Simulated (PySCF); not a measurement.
One ligand Y is varied and pulled off as a radical: Cd(Cl)1–Y. Isolated molecules, 0 K electronic values unless said otherwise. One relaxed conformer stands for each flexible species; it need not be the lowest. Multiplicities are imposed; where one is given, others were not computed. Strings in code marks are SMILES.

These are TPSSh-D3(BJ)/def2-TZVP // r2SCAN-D4/def2-SVP (PySCF 2.14.0) values and carry that method's errors. 

```json
[
 {"species": "ligand removed as a radical", "mean distance from the central atom to its bonded neighbours (Å)": "2.366"},
 {"species": "Y = Cl ([Cd(Cl)2])", "mean distance from the central atom to its bonded neighbours (Å)": "[?]"},
 {"species": "Y = F ([Cd(Cl)(F)])", "mean distance from the central atom to its bonded neighbours (Å)": "2.096"},
 {"species": "Y = Br", "mean distance from the central atom to its bonded neighbours (Å)": "2.340"},
 {"species": "Y = NH2 ([Cd(Cl)(NH2)])", "mean distance from the central atom to its bonded neighbours (Å)": "2.149"},
 {"species": "Y = OCH3 ([Cd(Cl)(OCH3)])", "mean distance from the central atom to its bonded neighbours (Å)": "2.123"},
 {"species": "Y = N(CH3)2", "mean distance from the central atom to its bonded neighbours (Å)": "2.149"},
 {"species": "free radical OH (`[OH]`)", "mean distance from the central atom to its bonded neighbours (Å)": "–"},
 {"species": "free radical NH2 (`[NH2]`)", "mean distance from the central atom to its bonded neighbours (Å)": "–"},
 {"species": "free radical OCH3 (`[O]C`)", "mean distance from the central atom to its bonded neighbours (Å)": "–"},
 {"species": "free radical N(CH3)2 (`C[N]C`)", "mean distance from the central atom to its bonded neighbours (Å)": "–"},
 {"species": "free radical SH", "mean distance from the central atom to its bonded neighbours (Å)": "–"}
]
```

Question: Fill in the missing entries.

Answer: 
- Y = Cl ([Cd(Cl)2]), mean distance from the central atom to its bonded neighbours (Å): 2.276
